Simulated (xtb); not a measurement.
CH, charge +1, triplet, geometry from GFN2-xTB of the parent state (a state made from the parent by changing its charge; the spin is typed, not shown lowest).

xtb was given this input:
```
$ xtb mol.xyz --gfn 0 --chrg 1 --uhf 2 --json

# file mol.xyz
2

C     -0.00000000    -0.00000000    -0.17146200
H      0.00000000     0.00000000     1.02877202
```

Task: What is the computed partial charges in atom order (GFN0-xTB (xtb))?

Result: C1 0.61, H2 0.39

Task: What total energy does GFN0-xTB give?

Result: -0.5260 Eh
